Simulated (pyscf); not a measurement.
A first-order saddle from PySCF, ωB97X-D3(BJ)/def2-SVP:

```xyz
18

C     -0.7151     0.7814     2.4858
Al    -1.5808     0.0655     0.8934
O     -3.0176    -0.8532     1.0742
O     -1.3139     0.8897    -0.6255
Al     0.1642     0.9652    -1.3951
O      1.3280    -0.1992    -0.7617
O      0.7713     1.9250    -2.6400
H     -0.6554     0.0196     3.2812
H     -1.2821     1.6350     2.8956
H      0.3123     1.1385     2.2938
H     -3.6139    -1.0764     0.3574
H      2.3978    -0.6145    -0.7190
H      0.3142     2.6282    -3.1048
Si     1.2062    -1.5746     0.3676
H      2.8819    -1.4669    -0.1560
H     -0.3315    -1.3236     0.5073
H      1.5832    -1.4016     1.7897
H      1.0907    -2.9547    -0.1659
```
Charge 0, spin multiplicity 1.

Surface: singlet, charge 0. Lowest wavenumbers (cm⁻¹): 1434i, 33, 59, 94, 120.

### Question
What reaction is this the transition state of?

### Answer
`[CH3][Al]([OH])[O][Al]([OH])[OH]` + `[SiH4]` ⇌ `[CH3][Al]([OH])[O][Al]([OH])[O][SiH3]` + `[H][H]`, a four-centre exchange read from left to right: H–O, H–Si broken and O–Si, H–H formed. At ωB97M-D3(BJ)/def2-TZVP it lies +27.8 kcal/mol from the left side and +48.0 kcal/mol from the right (each side as separated species at their lowest minima found). On the reactant side the descent ends in a complex (not fully relaxed), 7.1 kcal/mol under the separated species and 31.3 kcal/mol under the saddle at ωB97X-D3(BJ)/def2-TZVP. At ωB97X-D3(BJ)/def2-TZVP the barrier from the zero used here is 24.2 kcal/mol. One saddle was located; it need not be the lowest between these sides.
